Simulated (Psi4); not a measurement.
# C2H3F3 (1,1,1-trifluoroethane): MP3/cc-pVDZ

What is the vertical singlet–triplet gap of C2H3F3 (1,1,1-trifluoroethane) at MP3/cc-pVDZ? 

The results are computed with Psi4 1.11.

1 further run of the same task is left out (set aside as unsound or not needed).

### Step 1. The system as given

C2H3F3 has 8 atoms, charge 0, and is taken as a singlet. SMILES: `CC(F)(F)F`. Geometry: relaxed at PBE0-D4/def2-TZVP.

Bond lengths: C1–C2 1.497 Å, C2–F3 1.341 Å, C2–F4 1.341 Å, C2–F5 1.341 Å, C1–H6 1.089 Å, C1–H7 1.089 Å, C1–H8 1.089 Å. Some angles: C1–C2–F3 111.8°, C1–C2–F4 111.8°, C1–C2–F5 111.8°, F3–C2–F4 107.1°, F3–C2–F5 107.1°, F4–C2–F5 107.1°, C2–C1–H6 109.3°, C2–C1–H7 109.3°, C2–C1–H8 109.3°, H6–C1–H7 109.7°.

### Step 2. The energy at MP3/cc-pVDZ

Input file job.json:

```json
{
  "schema_name": "qcschema_input",
  "schema_version": 1,
  "molecule": {
    "schema_name": "qcschema_molecule",
    "schema_version": 2,
    "symbols": ["C", "C", "F", "F", "F", "H", "H", "H"],
    "geometry": [-1.16293746, -0.26739625, 0.89100587, 1.05371129, 0.2076809, -0.80067696, 3.19892838, -0.72187538, 0.17744528, 0.74681976, -0.86587251, -3.07590721, 1.42523144, 2.68397801, -1.19033849, -0.83450306, 0.63457003, 2.71156802, -1.39461788, -2.29526135, 1.15500061, -2.85839974, 0.5160842, 0.02645617],
    "molecular_charge": 0,
    "molecular_multiplicity": 1,
    "fix_symmetry": "c1"
  },
  "driver": "energy",
  "model": {
    "method": "mp3",
    "basis": "cc-pVDZ"
  },
  "keywords": {
    "puream": true,
    "e_convergence": 1e-09,
    "d_convergence": 1e-08,
    "scf_type": "pk",
    "num_frozen_docc": 5,
    "mp_type": "conv"
  }
}
```

Run with:

```
$ psi4 --qcschema job.json -n 1 --memory 1600MB
```

stdout:

```text
Psi4 1.11 release

   => Loading Basis Set <=

    Name: CC-PVDZ
    Role: ORBITAL
    Keyword: BASIS

         ---------------------------------------------------------
                                   SCF
                              RHF Reference
                        1 Threads,   1525 MiB Core
         ---------------------------------------------------------

  ==> Geometry <==

    Molecular point group: c1
    Full point group: C1

    Geometry (in Bohr), charge = 0, multiplicity = 1:

       Center              X                  Y                   Z               Mass
    ------------   -----------------  -----------------  -----------------  -----------------
         C           -2.300803295185    -0.493018371614     1.755971138448    12.000000000000
         C           -0.084154545185    -0.017941221614     0.064288308448    12.000000000000
         F            2.061062544815    -0.947497501614     1.042410548448    18.998403162730
         F           -0.391046075185    -1.091494631614    -2.210941941552    18.998403162730
         F            0.287365604815     2.458355888386    -0.325373221552    18.998403162730
         H           -1.972368895185     0.408947908386     3.576533288448     1.007825032230
         H           -2.532483715185    -2.520883471614     2.019965878448     1.007825032230
         H           -3.996265575185     0.290462078386     0.891421438448     1.007825032230

  Running in c1 symmetry.

  Rotational constants: A =      0.18404  B =      0.17390  C =      0.17389 [cm^-1]
  Rotational constants: A =   5517.24746  B =   5213.41966  C =   5213.21672 [MHz]
  Nuclear repulsion =  202.116393240640150

  Charge       = 0
  Multiplicity = 1
  Electrons    = 42
  Nalpha       = 21
  Nbeta        = 21

  ==> Algorithm <==

  SCF Algorithm Type is PK.
  DIIS enabled.
  MOM disabled.
  Fractional occupation disabled.
  Guess Type is SAD.
  Energy threshold   = 1.00e-09
  Density threshold  = 1.00e-08
  Integral threshold = 1.00e-12

  ==> Primary Basis <==

  Basis Set: CC-PVDZ
    Blend: CC-PVDZ
    Number of shells: 39
    Number of basis functions: 85
    Number of Cartesian functions: 90
    Spherical Harmonics?: true
    Max angular momentum: 2

  ==> Integral Setup <==

  Using in-core PK algorithm.
   Calculation information:
      Number of atoms:                   8
      Number of AO shells:              39
      Number of primitives:            125
      Number of atomic orbitals:        90
      Number of basis functions:        85

      Integral cutoff                 1.00e-12
      Number of threads:                 1

  Performing in-core PK
  Using 13362680 doubles for integral storage.
  We computed 302142 shell quartets total.
  Whereas there are 304590 unique shell quartets.

  ==> DiskJK: Disk-Based J/K Matrices <==

    J tasked:                  Yes
    K tasked:                  Yes
    wK tasked:                  No
    Memory [MiB]:             1144
    Schwarz Cutoff:          1E-12

  Minimum eigenvalue in the overlap matrix is 4.9034223085E-03.
  Reciprocal condition number of the overlap matrix is 9.7009948248E-04.
    Using symmetric orthogonalization.

  ==> Pre-Iterations <==

  SCF Guess: Superposition of Atomic Densities via on-the-fly atomic UHF (no occupation information).

   -------------------------
    Irrep   Nso     Nmo
   -------------------------
     A         85      85
   -------------------------
    Total      85      85
   -------------------------

  ==> Iterations <==

                        Total Energy        Delta E     RMS |[F,P]|

   @RHF iter SAD:  -375.18199012901596   -3.75182e+02   0.00000e+00
   @RHF iter   1:  -375.70960984889660   -5.27620e-01   6.35009e-03 DIIS/ADIIS
   @RHF iter   2:  -375.81156994854337   -1.01960e-01   3.35466e-03 DIIS/ADIIS
   @RHF iter   3:  -375.83873705064389   -2.71671e-02   5.19806e-04 DIIS/ADIIS
   @RHF iter   4:  -375.84008274777847   -1.34570e-03   1.64342e-04 DIIS/ADIIS
   @RHF iter   5:  -375.84021668313869   -1.33935e-04   2.67748e-05 DIIS
   @RHF iter   6:  -375.84022077767520   -4.09454e-06   3.67450e-06 DIIS
   @RHF iter   7:  -375.84022087809836   -1.00423e-07   8.39694e-07 DIIS
   @RHF iter   8:  -375.84022088305562   -4.95726e-09   2.47382e-07 DIIS
   @RHF iter   9:  -375.84022088344329   -3.87672e-10   6.33488e-08 DIIS
   @RHF iter  10:  -375.84022088347621   -3.29123e-11   1.08182e-08 DIIS
   @RHF iter  11:  -375.84022088347751   -1.30740e-12   2.34471e-09 DIIS
  Energy and wave function converged.

  ==> Post-Iterations <==

    Orbital Energies [Eh]
    ---------------------

    Doubly Occupied:

       1A    -26.332494     2A    -26.332463     3A    -26.332431
       4A    -11.500337     5A    -11.263502     6A     -1.726777
       7A     -1.628906     8A     -1.628852     9A     -1.070638
      10A     -0.920968    11A     -0.816763    12A     -0.816752
      13A     -0.774740    14A     -0.702066    15A     -0.702053
      16A     -0.653155    17A     -0.653131    18A     -0.635261
      19A     -0.586447    20A     -0.586427    21A     -0.561767

    Virtual:

      22A      0.186389    23A      0.236970    24A      0.236976
      25A      0.354525    26A      0.379613    27A      0.379650
      28A      0.449040    29A      0.638489    30A      0.638517
      31A      0.645626    32A      0.704219    33A      0.704255
      34A      0.733280    35A      0.845305    36A      0.845318
      37A      0.879978    38A      0.987667    39A      1.157177
      40A      1.157188    41A      1.329664    42A      1.329712
      43A      1.336880    44A      1.499981    45A      1.513187
      46A      1.513197    47A      1.542198    48A      1.542211
      49A      1.618431    50A      1.632562    51A      1.661318
      52A      1.702598    53A      1.702617    54A      1.865905
      55A      1.865925    56A      1.984533    57A      1.999567
      58A      2.067481    59A      2.067503    60A      2.113218
      61A      2.113307    62A      2.285013    63A      2.524316
      64A      2.524372    65A      2.663809    66A      2.663845
      67A      2.717028    68A      2.801911    69A      2.801937
      70A      3.028415    71A      3.910480    72A      3.945330
      73A      3.945357    74A      3.945843    75A      3.954703
      76A      3.954722    77A      3.974804    78A      4.074924
      79A      4.074950    80A      4.305157    81A      4.458681
      82A      4.482999    83A      4.483003    84A      4.542950
      85A      4.542962

    Final Occupation by Irrep:
              A
    DOCC [    21 ]
    NA   [    21 ]
    NB   [    21 ]

  @RHF Final Energy:  -375.84022088347751

   => Energetics <=

    Nuclear Repulsion Energy =            202.1163932406401500
    One-Electron Energy =                -923.4613666501543321
    Two-Electron Energy =                 345.5047525260366683
    Total Energy =                       -375.8402208834775138

Computation Completed

Properties will be evaluated at   0.000000,   0.000000,   0.000000 [a0]

Properties computed using the SCF density matrix

 Multipole Moments:

 ------------------------------------------------------------------------------------
     Multipole            Electronic (a.u.)      Nuclear  (a.u.)        Total (a.u.)
 ------------------------------------------------------------------------------------

 L = 1.  Multiply by 2.5417464519 to convert [e a0] to [Debye]
 Dipole X            :          4.4170168           -5.1944266           -0.7774097
 Dipole Y            :          0.9466276           -1.1129572           -0.1663297
 Dipole Z            :         -3.3708809            3.9643358            0.5934549
 Magnitude           :                                                    0.9920787

 ------------------------------------------------------------------------------------

	total time  =          2 seconds =       0.03 minutes
 MINTS: Wrapper to libmints.

   Calculation information:
      Number of threads:                 1
      Number of atoms:                   8
      Number of AO shells:              39
      Number of SO shells:              39
      Number of primitives:            125
      Number of atomic orbitals:        90
      Number of basis functions:        85

      Number of irreps:                  1
      Integral cutoff                 1.00e-12
      Number of functions per irrep: [  85 ]

 OEINTS: Overlap, kinetic, potential, dipole, and quadrupole integrals
         stored in file 35.

      Computing two-electron integrals...done
      Computed 6582957 non-zero two-electron integrals.
        Stored in file 33.

  Module OCC Options:
  ----------------------------------------------------------------------------
  ACTIVE                        => (empty)
  BASIS_RELATIVISTIC            => (empty)
  BENCH                         => (empty)
  CACHELEVEL                    => (empty)
  CCL_ENERGY                    => (empty)
  CC_MAXITER                    => (empty)
  CC_TYPE                       => (empty)
  CEPA_OS_SCALE                 => (empty)
  CEPA_SOS_SCALE                => (empty)
  CEPA_SS_SCALE                 => (empty)
  CEPA_TYPE                     => (empty)
  CI_TYPE                       => (empty)
  CUBEPROP_BASIS_FUNCTIONS      => (empty)
  CUBEPROP_FILEPATH             => (empty)
  CUBEPROP_ISOCONTOUR_THRESHOLD => (empty)
  CUBEPROP_ORBITALS             => (empty)
  CUBEPROP_TASKS                => (empty)
  CUBIC_BASIS_TOLERANCE         => (empty)
  CUBIC_BLOCK_MAX_POINTS        => (empty)
  CUBIC_GRID_OVERAGE            => (empty)
  CUBIC_GRID_SPACING            => (empty)
  CUTOFF                        => (empty)
  DDX                           => (empty)
  DEBUG                         => (empty)
  DERTYPE                       => (empty)
  DF_BASIS_CC                   => (empty)
  DIE_IF_NOT_CONVERGED          => (empty)
  DIIS_MAX_VECS                 => (empty)
  DIIS_MIN_VECS                 => (empty)
  DKH_ORDER                     => (empty)
  DOCC                          => (empty)
  DO_DIIS                       => (empty)
  DO_LEVEL_SHIFT                => (empty)
  DO_SCS                        => (empty)
  DO_SOS                        => (empty)
  E3_SCALE                      => (empty)
  EA_POLES                      => (empty)
  EKT_EA                        => (empty)
  EKT_IP                        => (empty)
  EP_EA_POLES                   => (empty)
  EP_IP_POLES                   => (empty)
  EP_MAXITER                    => (empty)
  EXTERNAL_POTENTIAL_SYMMETRY   => (empty)
  E_CONVERGENCE                 => 1e-09           !
  FREEZE_CORE                   => (empty)
  FREEZE_CORE_POLICY            => (empty)
  FROZEN_DOCC                   => (empty)
  FROZEN_UOCC                   => (empty)
  INTEGRAL_PACKAGE              => (empty)
  IP_POLES                      => (empty)
  LEVEL_SHIFT                   => (empty)
  LITERAL_CFOUR                 => (empty)
  LS_THC_BASIS_TOLERANCE        => (empty)
  LS_THC_DF                     => (empty)
  LS_THC_PRUNING_SCHEME         => (empty)
  LS_THC_RADIAL_POINTS          => (empty)
  LS_THC_SPHERICAL_POINTS       => (empty)
  LS_THC_S_EPSILON              => (empty)
  LS_THC_WEIGHTS_TOLERANCE      => (empty)
  MAT_NUM_COLUMN_PRINT          => (empty)
  MAX_MOGRAD_CONVERGENCE        => (empty)
  MAX_RADIAL_MOMENT             => (empty)
  MBIS_D_CONVERGENCE            => (empty)
  MBIS_MAXITER                  => (empty)
  MBIS_PRUNING_SCHEME           => (empty)
  MBIS_RADIAL_POINTS            => (empty)
  MBIS_SPHERICAL_POINTS         => (empty)
  MOGRAD_DAMPING                => (empty)
  MOLDEN_WITH_VIRTUAL           => (empty)
  MO_MAXITER                    => (empty)
  MO_READ                       => (empty)
  MO_STEP_MAX                   => (empty)
  MO_WRITE                      => (empty)
  MP2_OS_SCALE                  => (empty)
  MP2_SOS_SCALE                 => (empty)
  MP2_SOS_SCALE2                => (empty)
  MP2_SS_SCALE                  => (empty)
  MP2_TYPE                      => (empty)
  MP_TYPE                       => CONV            !
  NAT_ORBS                      => (empty)
  NUM_FROZEN_DOCC               => 5               !
  NUM_FROZEN_UOCC               => (empty)
  NUM_GPUS                      => (empty)
  OCC_ORBS_PRINT                => (empty)
  OEPROP                        => (empty)
  OPT_METHOD                    => (empty)
  ORBITAL_OPTIMIZER_PACKAGE     => (empty)
  ORB_OPT                       => FALSE           !
  ORB_RESP_SOLVER               => (empty)
  ORTH_TYPE                     => (empty)
  OS_SCALE                      => (empty)
  PARENT_SYMMETRY               => (empty)
  PCG_BETA_TYPE                 => (empty)
  PCG_CONVERGENCE               => (empty)
  PCG_MAXITER                   => (empty)
  PCM                           => (empty)
  PE                            => (empty)
  PRINT                         => (empty)
  PRINT_NOONS                   => (empty)
  PROPERTIES                    => (empty)
  PROPERTIES_ORIGIN             => (empty)
  PUREAM                        => TRUE            !
  QC_MODULE                     => (empty)
  RAS1                          => (empty)
  RAS2                          => (empty)
  RAS3                          => (empty)
  RAS4                          => (empty)
  RELATIVISTIC                  => (empty)
  RELAXED                       => (empty)
  REMP_A                        => (empty)
  RESTRICTED_DOCC               => (empty)
  RESTRICTED_UOCC               => (empty)
  RMS_MOGRAD_CONVERGENCE        => (empty)
  R_CONVERGENCE                 => (empty)
  SCF_TYPE                      => PK              !
  SCREENING                     => (empty)
  SCS_TYPE                      => (empty)
  SOCC                          => (empty)
  SOS_TYPE                      => (empty)
  SPIN_SCALE_TYPE               => NONE            !
  SS_SCALE                      => (empty)
  SYMMETRIZE                    => (empty)
  TPDM_ABCD_TYPE                => (empty)
  WFN                           => (empty)
  WFN_TYPE                      => OMP3            !
  WRITER_FILE_LABEL             => (empty)
  ZORA_BASIS_TOLERANCE          => (empty)
  ZORA_NR_DEBUG                 => (empty)
  ZORA_PRUNING_SCHEME           => (empty)
  ZORA_RADIAL_POINTS            => (empty)
  ZORA_SPHERICAL_POINTS         => (empty)

 ==============================================================================
 ==============================================================================
 ==============================================================================

                             MP3

 ==============================================================================
 ==============================================================================
 ==============================================================================

	MO spaces per irreps...

	IRREP   FC    OCC   VIR  FV
	==============================
	   A     5    16    64    0
	==============================

	Computing MP2 energy using SCF MOs (Canonical MP2)...
	==============================================================================
	Nuclear Repulsion Energy (a.u.)    :   202.11639324064015
	SCF Energy (a.u.)                  :  -375.84022088347751
	REF Energy (a.u.)                  :  -375.84022088347751
	Alpha-Alpha Contribution (a.u.)    :    -0.11019093767707
	Alpha-Beta Contribution (a.u.)     :    -0.61038592768816
	Beta-Beta Contribution (a.u.)      :    -0.11019093767707
	Scaled_SS Correlation Energy (a.u.):    -0.07346062511805
	Scaled_OS Correlation Energy (a.u.):    -0.73246311322579
	SCS-MP2 Total Energy (a.u.)        :  -376.64614462182135
	SOS-MP2 Total Energy (a.u.)        :  -376.63372258947214
	SCSN-MP2 Total Energy (a.u.)       :  -376.22809298410084
	SCS-MP2-VDW Total Energy (a.u.)    :  -376.73170580859545
	SOS-PI-MP2 Total Energy (a.u.)     :  -376.69476118224094
	MP2 Correlation Energy (a.u.)      :    -0.83076780304231
	MP2 Total Energy (a.u.)            :  -376.67098868651982
	==============================================================================

	Computing MP3 energy using SCF MOs (Canonical MP3)...
	==============================================================================
	Nuclear Repulsion Energy (a.u.)    :   202.11639324064015
	SCF Energy (a.u.)                  :  -375.84022088347751
	REF Energy (a.u.)                  :  -375.84022088347751
	Alpha-Alpha Contribution (a.u.)    :    -0.10140458678969
	Alpha-Beta Contribution (a.u.)     :    -0.64388653264061
	Beta-Beta Contribution (a.u.)      :    -0.10140458678969
	MP2.5 Correlation Energy (a.u.)    :    -0.83873175463114
	MP2.5 Total Energy (a.u.)          :  -376.67895263810863
	SCS-MP3 Total Energy (a.u.)        :  -376.65012659761578
	3rd Order Energy (a.u.)            :    -0.01592790317767
	MP3 Correlation Energy (a.u.)      :    -0.84669570621998
	MP3 Total Energy (a.u.)            :  -376.68691658969749
	==============================================================================

	total time  =          2 seconds =       0.03 minutes

    Psi4 run time: 0:00:05.36
```

The result, in JSON:

```text
{
 "driver": "energy",
 "model": {
  "method": "mp3",
  "basis": "cc-pVDZ"
 },
 "success": true,
 "return_result": -376.6869165896975,
 "properties": {
  "calcinfo_nbasis": 85,
  "calcinfo_nmo": 85,
  "calcinfo_nalpha": 21,
  "calcinfo_nbeta": 21,
  "calcinfo_natom": 8,
  "nuclear_repulsion_energy": 202.11639324064015,
  "return_energy": -376.6869165896975,
  "scf_one_electron_energy": -923.4613666501543,
  "scf_two_electron_energy": 345.50475252603667,
  "scf_dipole_moment": [-0.7774097172562824, -0.1663296870029105, 0.593454884372671],
  "scf_total_energy": -375.8402208834775,
  "scf_iterations": 11,
  "mp2_same_spin_correlation_energy": -0.22038187535414816,
  "mp2_opposite_spin_correlation_energy": -0.6103859276881582,
  "mp2_singles_energy": 0.0,
  "mp2_doubles_energy": -0.8307678030423065,
  "mp2_correlation_energy": -0.8307678030423062,
  "mp2_total_energy": -376.6709886865198
 }
}
```

Wall time 6.3 s (1 thread of Intel Xeon 6975P-C (Granite Rapids), shared host); peak memory 0.5 GiB.

(Part 1 of 2 ends here.)
